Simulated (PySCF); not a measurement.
# C3HO (SMILES [C]#CC=O): levels of theory compared

We compute a comparison of 4 runs (UHF/x2c-SVPall, USCS-MP2/pcseg-1, TDA-revPBE/aug-pcseg-1, TDA-O3LYP/cc-pV(T+d)Z) of C3HO. 

The calculation is run with PySCF 2.14.0.

2 further runs of the same task are left out: 1 that didn't finish, 1 set aside as unsound or not needed.

**1. The system as given**

The species is C3HO (5 atoms), meant as a doublet with charge 0. As SMILES, `[C]#CC=O`. The shape is that of a GFN2-xTB optimisation.

Bond lengths: C1–C2 1.204 Å, C2–C3 1.433 Å, C3–O4 1.192 Å, C3–H5 1.109 Å. Angles: C1–C2–C3 173.2°, C2–C3–O4 126.8°, C2–C3–H5 109.9°, O4–C3–H5 123.3°.

**2. The energy at UHF/x2c-SVPall (sfX2C, density fitting with def2-universal-jkfit) (run 1)**

run.py

```python
from pyscf import gto

mol = gto.M(
    atom='''
C      1.155303    -2.414635     2.770924
C      0.577274    -0.927156     1.149029
C     -0.379986     0.675218    -0.811940
O     -2.343941     0.459638    -1.892939
H      0.991350     2.206936    -1.215075
''',
    verbose=3,
    charge=0,
    unit='bohr',
    max_memory=1860,
    spin=1,
    basis='x2c-svpall',
)

mf = mol.UHF()
mf = mf.sfx2c1e()
mf = mf.density_fit(auxbasis='def2-universal-jkfit')
mf = mf.newton()
mf.kernel()

energy = mf.e_tot
print(f'total energy: {energy:.8f} hartree')
dip = mf.dip_moment()
pop, q = mf.mulliken_pop()
```

Launch:

```sh
$ OMP_NUM_THREADS=1 python run.py
```

The log of the run, shortened:

```text
converged SCF energy = -188.820757124832  <S^2> = 1.3412462  2S+1 = 2.5228921
total energy: -188.82075712 hartree
Dipole moment(X, Y, Z, Debye):  2.05756,  0.19236,  1.16135
 ** Mulliken pop       alpha | beta **
pop of  0 C 1s        0.99619 | 0.99470
pop of  0 C 2s        0.59405 | 0.28302
pop of  0 C 3s        0.27347 | 0.09262
pop of  0 C 2px       0.46967 | 0.15163
pop of  0 C 2py       0.48587 | 0.13283
pop of  0 C 2pz       0.49634 | 0.12650
pop of  0 C 3px       0.27689 | 0.07312
pop of  0 C 3py       0.26139 | 0.05014
pop of  0 C 3pz       0.25426 | 0.04229
pop of  0 C 3dxy      0.00105 | 0.00383
pop of  0 C 3dyz      0.00229 | 0.00392
pop of  0 C 3dz^2     0.00165 | 0.00675
pop of  0 C 3dxz      0.00106 | 0.00472
pop of  0 C 3dx2-y2    0.00103 | 0.00391
pop of  1 C 1s        0.99538 | 0.99511
pop of  1 C 2s        0.42937 | 0.47741
pop of  1 C 3s        0.04296 | 0.15280
pop of  1 C 2px       0.18544 | 0.43628
pop of  1 C 2py       0.25410 | 0.42310
pop of  1 C 2pz       0.28813 | 0.42196
pop of  1 C 3px       0.08370 | 0.29346
pop of  1 C 3py       0.05320 | 0.21091
pop of  1 C 3pz       0.04129 | 0.19113
pop of  1 C 3dxy      0.00463 | 0.00126
pop of  1 C 3dyz      0.00679 | 0.00343
pop of  1 C 3dz^2     0.00772 | 0.00122
pop of  1 C 3dxz      0.00518 | 0.00205
[... 22 lines of this table left out ...]
pop of  3 O 3py       0.30591 | 0.34232
pop of  3 O 3pz       0.25373 | 0.30992
pop of  3 O 3dxy      0.00223 | 0.00184
pop of  3 O 3dyz      0.00087 | 0.00066
pop of  3 O 3dz^2     0.00211 | 0.00153
pop of  3 O 3dxz      0.00369 | 0.00337
pop of  3 O 3dx2-y2    0.00310 | 0.00275
pop of  4 H 1s        0.37143 | 0.39228
pop of  4 H 2s        0.07478 | 0.08486
pop of  4 H 2px       0.00452 | 0.00436
pop of  4 H 2py       0.00615 | 0.00564
pop of  4 H 2pz       0.00151 | 0.00104
In total            14.00000 | 13.00000
 ** Mulliken atomic charges   ( Nelec_alpha | Nelec_beta ) **
charge of  0C =     -0.08515  (     4.11518      1.96997 )
charge of  1C =     -0.01363  (     2.40176      3.61187 )
charge of  2C =      0.32094  (     3.09448      2.58458 )
charge of  3O =     -0.27559  (     3.93019      4.34540 )
charge of  4H =      0.05343  (     0.45839      0.48818 )
```

Run time: 5.4 s. Hardware: 1 thread of Arm Neoverse V1, shared host; peak memory 0.14 GiB.

**3. A single-point energy at USCS-MP2/pcseg-1 (run 2)**

calc.py

```python
# [C]#CC=O
from pyscf import gto, mp

mol = gto.M(
    atom='''
C        0.611360      -1.277770       1.466310
C        0.305480      -0.490630       0.608040
C       -0.201080       0.357310      -0.429660
O       -1.240360       0.243230      -1.001700
H        0.524600       1.167860      -0.642990
''',
    max_memory=1860,
    charge=0,
    spin=1,
    basis='pcseg-1',
    verbose=4,
)

hf = mol.UHF()
hf.max_cycle = 100
hf = hf.newton()
hf.kernel()

pt = mp.MP2(hf, frozen=4).run()
energy = hf.e_tot + 1.2 * pt.e_corr_os + pt.e_corr_ss / 3
print(f'total energy: {energy:.8f} hartree')
dip = hf.dip_moment()
pop, q = hf.mulliken_pop()
```

Launch:

```sh
$ OMP_NUM_THREADS=1 python calc.py
```

The log of the run:

```text
PySCF version 2.14.0

[INPUT] num. atoms = 5
[INPUT] num. electrons = 27
[INPUT] charge = 0
[INPUT] spin (= nelec alpha-beta = 2S) = 1
[INPUT] symmetry False subgroup None
[INPUT] Mole.unit = angstrom
[INPUT] Symbol           X                Y                Z      unit          X                Y                Z       unit  Magmom
[INPUT]  1 C      0.611360000000  -1.277770000000   1.466310000000 AA    1.155302963514  -2.414635350185   2.770924313711 Bohr   0.0
[INPUT]  2 C      0.305480000000  -0.490630000000   0.608040000000 AA    0.577273536532  -0.927156328495   1.149029072781 Bohr   0.0
[INPUT]  3 C     -0.201080000000   0.357310000000  -0.429660000000 AA   -0.379986129128   0.675218041568  -0.811939726681 Bohr   0.0
[INPUT]  4 O     -1.240360000000   0.243230000000  -1.001700000000 AA   -2.343940695866   0.459638085278  -1.892938658977 Bohr   0.0
[INPUT]  5 H      0.524600000000   1.167860000000  -0.642990000000 AA    0.991350324947   2.206935551835  -1.215075000834 Bohr   0.0

[... 53 lines left out ...]
converged SCF energy = -188.818746506752  <S^2> = 1.2852862  2S+1 = 2.4781333
[... 1 line left out ...]
******** <class 'pyscf.mp.ump2.UMP2'> ********
nocc = (np.int64(10), np.int64(9)), nmo = (57, 57)
frozen orbitals 4
E(UMP2) = -189.303385351105  E_corr = -0.484638844353639
E(SCS-UMP2) = -189.283653672318  E_corr = -0.464907165566027
E_corr(same-spin) = -0.134607054990392
E_corr(oppo-spin) = -0.350031789363247
total energy: -189.28365367 hartree
Dipole moment(X, Y, Z, Debye):  2.21284,  0.19767,  1.25684
 ** Mulliken pop       alpha | beta **
pop of  0 C 1s        0.99870 | 0.99768
pop of  0 C 2s        0.47517 | 0.24263
pop of  0 C 3s        0.60082 | 0.13267
[... 58 lines of this table left out ...]
In total            14.00000 | 13.00000
 ** Mulliken atomic charges   ( Nelec_alpha | Nelec_beta ) **
charge of  0C =     -0.13642  (     4.17939      1.95703 )
charge of  1C =     -0.04431  (     2.37883      3.66548 )
charge of  2C =      0.44523  (     3.00578      2.54899 )
charge of  3O =     -0.37939  (     4.00312      4.37627 )
charge of  4H =      0.11489  (     0.43288      0.45223 )
```

Wall time 2.9 s (1 thread of Arm Neoverse V1, shared host); peak memory 0.14 GiB.

Run 3 isn't shown in full; the table further down has it.

**4. The excited states at TDA-O3LYP/cc-pV(T+d)Z (sfX2C, SMD carbontetrachloride) (run 4)**

job.py

```python
from pyscf import gto, dft, tdscf, solvent

system = gto.Mole()
system.atom = [
    ('C', (0.611360, -1.277770, 1.466310)),
    ('C', (0.305480, -0.490630, 0.608040)),
    ('C', (-0.201080, 0.357310, -0.429660)),
    ('O', (-1.240360, 0.243230, -1.001700)),
    ('H', (0.524600, 1.167860, -0.642990)),
]
system.spin = 1
system.verbose = 3
system.basis = 'cc-pv(t+d)z'
system.max_memory = 1860
system.charge = 0
system.build()

calc0 = dft.UKS(system)
calc0.xc = 'o3lyp'
calc0 = calc0.x2c()
calc0 = calc0.SMD()
calc0.with_solvent.solvent = 'carbon tetrachloride'
calc0.max_cycle = 100
calc0.kernel()
if not calc0.converged:
    calc0 = calc0.newton().run(calc0.mo_coeff, calc0.mo_occ)

e_tot = calc0.e_tot
print(f'total energy: {e_tot:.8f} hartree')

td = tdscf.TDA(calc0)
td.nstates = 4
td.kernel()
td.analyze()
roots = td.e * 27.211386
osc = td.oscillator_strength()
print('state   eV      nm      f')
for i, (w, f) in enumerate(zip(roots, osc), 1):
    print('%3d %9.4f %8.1f %9.5f' % (i, w, 1239.842 / w, f))
```

Launch:

```sh
$ OMP_NUM_THREADS=1 python job.py
```

The log of the run:

```text
WARN: HOMO -0.308361983042984 >= LUMO -0.30836198304298

converged SCF energy = -190.027738559814  <S^2> = 0.77194855  2S+1 = 2.0218294
total energy: -190.02773856 hartree
Excitation energies (eV)
[0.80352998 1.03301844 1.380896   3.54908639]

** Excitation energies and oscillator strengths **
state   eV      nm      f
  1    0.8035   1543.0   0.00179
  2    1.0330   1200.2   0.00118
  3    1.3809    897.9   0.05551
  4    3.5491    349.3   0.00038
```

Run time: 5.5 min. Hardware: 1 thread of Arm Neoverse V1, shared host; peak memory 1.1 GiB.

The roots found:

| excited state | energy (eV) | strength |
| --- | --- | --- |
| 1 | 0.804 | 0.0018 |
| 2 | 1.033 | 0.0012 |
| 3 | 1.381 | 0.0555 |
| 4 | 3.549 | 0.0004 |

**5. Overview of the runs**

```csv
run,level,integral approximation,iteration cap,energy (Eh),dipole moment (D) of the reference,HOMO energy (eV),LUMO energy (eV),wall time
1,"UHF/x2c-SVPall (sfX2C, density fitting with def2-universal-jkfit)",def2-universal-jkfit,50,-188.820757,2.37,-12.16,0.64,5.4 s
2,USCS-MP2/pcseg-1,none,100,-189.283654,2.55,-12.21,0.32,2.9 s
3,"TDA-revPBE/aug-pcseg-1 (sfX2C, density fitting with cc-pvdz-jkfit)",cc-pvdz-jkfit,50,-189.957621,1.76,-7.44,-6.61,3.4 min
4,"TDA-O3LYP/cc-pV(T+d)Z (sfX2C, SMD carbontetrachloride)",none,100,-190.027739,2.01,-7.63,-5.98,5.5 min
```

**6. What came out**

| quantity | value |
| --- | --- |
| run 4: ground-state or mean-field energy | -190.02774 Eh |
| run 4: dipole moment (O3LYP Kohn–Sham density) | 2.01 D |
| run 4: HOMO energy (O3LYP Kohn–Sham orbitals) (highest over α and β) | -7.63 eV |
| run 4: LUMO energy (O3LYP Kohn–Sham orbitals) (lowest over α and β) | -5.98 eV |
| run 4: solvent term in the energy | -6.4 kJ/mol |
| run 4: ⟨S²⟩ of the reference determinant | 0.772 |
| run 4: lowest excitation energy | 0.80 eV |

Spin contamination of the reference: run 1 ⟨S²⟩ = 1.34, run 2 ⟨S²⟩ = 1.29. All runs together took 9.1 min, the longest 5.5 min.
